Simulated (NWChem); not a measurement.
**CF3 (trifluoromethyl radical): UPBE/6-311+G(d,p)**

What is the vertical ionisation energy of CF3 (trifluoromethyl radical) at UPBE/6-311+G**? 

The calculation is run with NWChem 7.3.0.

### 1 Starting point

The species is CF3 (4 atoms), typed as a doublet with charge 0. As SMILES, `F[C](F)F`. The shape is that of a PBE0-D4/def2-TZVP optimisation.

Bond lengths: F1–C2 1.313 Å, C2–F3 1.313 Å, C2–F4 1.313 Å. Angles: F1–C2–F3 111.4°, F1–C2–F4 111.4°, F3–C2–F4 111.4°.

### 2 The energy at UPBE/6-311+G(d,p)

Contents of nw.nw:

```
start nw
title "CF3"
memory stack 880 mb heap 220 mb global 1100 mb
charge 0

geometry noautosym nocenter noautoz
   F     -1.227500     0.024900     0.265400
   C     -0.039500    -0.059500    -0.286700
   F      0.658900    -1.044900     0.227300
   F      0.608100     1.079500    -0.205900
end

basis spherical bse
   * library 6-311+G**
end

dft
   xc xpbe96 cpbe96
   mult 2
   grid medium
   convergence energy 1e-08
   maxiter 100
   mulliken
   print low
end

task dft energy
```

Started as:

```sh
nwchem nw.nw > nw.out
```

Output:

```text
Northwest Computational Chemistry Package (NWChem) 7.3.0
             --------------------------------------------------------

           Job information
           ---------------

    nwchem branch   = 7.3.0
    use scalapack   = T
    input           = nw.nw
    prefix          = nw.
    data base       = ./nw.db
    status          = startup
    nproc           =        1

           Memory information
           ------------------

    heap     =     28835840 doubles =      220.0 Mbytes
    stack    =    115343357 doubles =      880.0 Mbytes
    global   =    144179200 doubles =     1100.0 Mbytes (distinct from heap & stack)
    total    =    288358397 doubles =     2200.0 Mbytes
    verify   = yes
    hardfail = no

           Directory information
           ---------------------

  0 permanent = .
  0 scratch   = .

                                NWChem Input Module
                                -------------------

                                        CF3
                                        ---

 Scaling coordinates for geometry "geometry" by  1.889725989
 (inverse scale =  0.529177249)

                             Geometry "geometry" -> ""
                             -------------------------

 Output coordinates in angstroms (scale by  1.889725989 to convert to a.u.)

[... 15 lines left out ...]
            Nuclear Dipole moment (a.u.)
[... 92 lines left out ...]
   convergence    iter        energy       DeltaE   RMS-Dens  Diis-err    time
[... 13 lines left out ...]
         Total DFT energy =     -337.351306647079
      One electron energy =     -715.488813656461
           Coulomb energy =      289.997190038944
    Exchange-Corr. energy =      -36.455718587228
 Nuclear repulsion energy =      124.596035557666
[... 27 lines left out ...]
     -------------------------------------------
      Total Density - Lowdin Population Analysis
     -------------------------------------------

    Atom       Charge   Shell Charges
 -----------   ------   -------------------------------------------------------
    1 F    9     9.02   1.03  0.96  1.19  0.97  2.28  0.63  1.52  0.14  0.31  0.01
    2 C    6     5.94   1.05  0.92  0.58  0.53  1.32  0.24  0.63  0.08  0.08  0.52
    3 F    9     9.02   1.03  0.96  1.19  0.97  2.28  0.63  1.52  0.14  0.31  0.01
    4 F    9     9.02   1.03  0.96  1.19  0.97  2.28  0.63  1.52  0.14  0.31  0.01

     ------------------------------------------
      Spin Density - Lowdin Population Analysis
     ------------------------------------------

    Atom       Charge   Shell Charges
 -----------   ------   -------------------------------------------------------
    1 F    9     0.10   0.00  0.00  0.03  0.01  0.05 -0.00  0.00  0.01  0.01  0.00
    2 C    6     0.70   0.00  0.00  0.15  0.07  0.27  0.05  0.09  0.04  0.00  0.02
    3 F    9     0.10   0.00  0.00  0.03  0.01  0.05 -0.00  0.00  0.01  0.01  0.00
    4 F    9     0.10   0.00  0.00  0.03  0.01  0.05 -0.00  0.00  0.01  0.01  0.00

     --------------------------
     Expectation value of S2:
     --------------------------
      <S2> =      0.7513 (Exact =     0.7500)

 Task  times  cpu:        5.1s     wall:        5.1s
 Total times  cpu:        5.1s     wall:        5.1s
```

Wall time 5.7 s (1 thread of AMD EPYC 9R45 (Zen 5), shared host); peak memory 0.11 GiB.

### 3 The singlet cation

Contents of struct.nw:

```
start struct
title "CF3"
memory 2200 mb
charge 1
geometry noautosym nocenter noautoz
F    -1.227500    0.024900    0.265400
C    -0.039500   -0.059500   -0.286700
F     0.658900   -1.044900    0.227300
F     0.608100    1.079500   -0.205900
end
basis spherical bse
* library 6-311+G**
end
dft
xc xpbe96 cpbe96
grid medium
convergence energy 1e-08
maxiter 100
mulliken
noprint "final vectors analysis"
end
task dft energy
```

Started as:

```sh
nwchem struct.nw > struct.out
```

Output:

```text
Northwest Computational Chemistry Package (NWChem) 7.3.0
             --------------------------------------------------------

           Job information
           ---------------

    nwchem branch   = 7.3.0
    use scalapack   = T
    input           = struct.nw
    prefix          = struct.
    data base       = ./struct.db
    status          = startup
    nproc           =        1

           Memory information
           ------------------

    heap     =     72089596 doubles =      550.0 Mbytes
    stack    =     72089601 doubles =      550.0 Mbytes
    global   =    144179200 doubles =     1100.0 Mbytes (distinct from heap & stack)
    total    =    288358397 doubles =     2200.0 Mbytes
    verify   = yes
    hardfail = no

           Directory information
           ---------------------

  0 permanent = .
  0 scratch   = .

                                NWChem Input Module
                                -------------------

                                        CF3
                                        ---

 Scaling coordinates for geometry "geometry" by  1.889725989
 (inverse scale =  0.529177249)

                             Geometry "geometry" -> ""
                             -------------------------

 Output coordinates in angstroms (scale by  1.889725989 to convert to a.u.)

[... 15 lines left out ...]
            Nuclear Dipole moment (a.u.)
[... 73 lines left out ...]
  convergence criterion.
[... 16 lines left out ...]
          Convergence on density requested:  1.00D-05
[... 19 lines left out ...]
          Spatial weights used:  Erf1
[... 3 lines left out ...]
          Convergence aids based upon iterative change in
[... 29 lines left out ...]
 Total energy =    -330.337475
[... 1 line left out ...]
 2-e energy   =     239.241028
[... 39 lines left out ...]
         Total DFT energy =     -336.956122391658
[... 1 line left out ...]
           Coulomb energy =      278.830559830410
[... 1 line left out ...]
 Nuclear repulsion energy =      124.596035557666
[... 16 lines left out ...]
     -------------------------------------------
      Total Density - Lowdin Population Analysis
     -------------------------------------------

    Atom       Charge   Shell Charges
 -----------   ------   -------------------------------------------------------
    1 F    9     8.80   1.03  0.96  1.17  0.99  2.23  0.62  1.42  0.12  0.25  0.01
    2 C    6     5.61   1.05  0.92  0.54  0.53  1.22  0.19  0.55  0.04  0.06  0.51
    3 F    9     8.80   1.03  0.96  1.17  0.99  2.23  0.62  1.42  0.12  0.25  0.01
    4 F    9     8.80   1.03  0.96  1.17  0.99  2.23  0.62  1.42  0.12  0.25  0.01

 center of mass
 --------------
 x =   0.00757139 y =   0.01140501 z =   0.05500693

 moments of inertia (a.u.)
 ------------------
         167.792936017803           4.152676387942          19.979451208286
           4.152676387942         171.304442284621          30.057122862662
          19.979451208286          30.057122862662         310.149703970981

     Multipole analysis of the density
     ---------------------------------

     L   x y z        total         alpha         beta         nuclear
     -   - - -        -----         -----         ----         -------
     0   0 0 0      1.000000    -16.000000    -16.000000     33.000000

     1   1 0 0     -0.062440     -0.143186     -0.143186      0.223933
[... 8 lines of this table left out ...]
     2   0 0 2    -11.889477     -9.468766     -9.468766      7.048055

 Task  times  cpu:        7.0s     wall:        7.0s
 Total times  cpu:        7.0s     wall:        7.0s
```

Wall time 7.5 s (1 thread of AMD EPYC 9R45 (Zen 5), shared host); peak memory 0.11 GiB.

### 4 Results

Level: UPBE/6-311+G**.

| quantity | value |
| --- | --- |
| doublet CF3: total energy | -337.35131 Eh |
| doublet CF3: ⟨S²⟩ | 0.751 |
| singlet cation: total energy | -336.95612 Eh |
| vertical ionisation energy (to the singlet cation) | 10.754 eV |

**Reading.** Removing an electron at fixed nuclei costs 10.75 eV (248 kcal/mol).
